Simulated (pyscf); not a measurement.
HO–P(OH)–OH (SMILES OP(O)O) → H₂O (SMILES O) + O=P–OH (SMILES O=PO), an elimination (singlet surface; O–P, H–O broken, H–O formed). Single points on ωB97X-D3(BJ)/def2-SVP structures (PySCF, gas phase). MP2 and CC: frozen core, UHF for open shells. ΔMP2 is the change of the MP2 total energy from the triple- to the quadruple-zeta basis. Energies in kJ/mol from the reactant's lowest minimum found.

AM1 to PM7: differences of heats of formation from MOPAC, which are fitted to 298 K values and so differ in kind from electronic energies by zero-point and thermal terms. 

### Question
Quick PM3 single points give ΔE‡ = 216.8 kJ/mol and ΔE = +172.8 kJ/mol. What does CCSD(T)/def2-TZVPP + ΔMP2(QZVPP) give, and how far is the quick result from it?

### Answer
CCSD(T)/def2-TZVPP + ΔMP2(QZVPP) gives ΔE‡ = 154.1 kJ/mol and ΔE = +85.7 kJ/mol. PM3 lies 62.7 kJ/mol over it in the barrier and 87.1 kJ/mol over it in the reaction energy, so on this step it does not hold to within 12.6 kJ/mol. CCSD(T)/def2-TZVPP + ΔMP2(QZVPP) has limits of its own. This is the saddle that the search found; another between the same sides may lie lower. The CCSD(T) − MP2 part came from the unnamed code, without density fitting, on the same reference.
